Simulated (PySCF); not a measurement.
Gas-phase reaction: 2 CF4 + H = C2HF3 + 5 F

Computed with PySCF and rigid-rotor harmonic-oscillator thermochemistry at 1 bar. † marks an energy on the PBE0/def2-TZVP geometry and frequencies; other levels use their own. CCSD(T) freezes the core. Open shells (unrestricted): H (multiplicity 2), F (multiplicity 2, electronic degeneracy 6); the rest are closed-shell singlets. Spin-orbit splitting is ignored; it lowers the true energy and changes the entropy of F. B3LYP is the form with VWN-RPA correlation. CCSD(T) isn't extrapolated to the basis-set limit; its ΔH°(298 K) is 1496.7 kJ in def2-SVP and 1510.3 kJ in def2-TZVPP. The harmonic model lacks anharmonicity and excited electronic states, which grow with temperature; levels with a mode under 35 cm⁻¹ are left out.

```tsv
level	ΔE electronic, kJ	ΔH°(298 K), kJ	ΔS°(298 K), J/K	ΔG°(1600 K), kJ
B3LYP/def2-TZVP†	1495	1496	457	750
CCSD(T)/def2-SVP†	1496	1497	457	751
HF/def2-TZVP†	993	994	457	249
PBE/def2-SVP	1741	1742	456	998
LDA/def2-TZVP†	2012	2013	457	1267
ωB97M-V/def2-TZVP†	1562	1563	457	818
```
ΔH° is lowest at HF/def2-TZVP† and highest at LDA/def2-TZVP†. No reference value is set beside these.
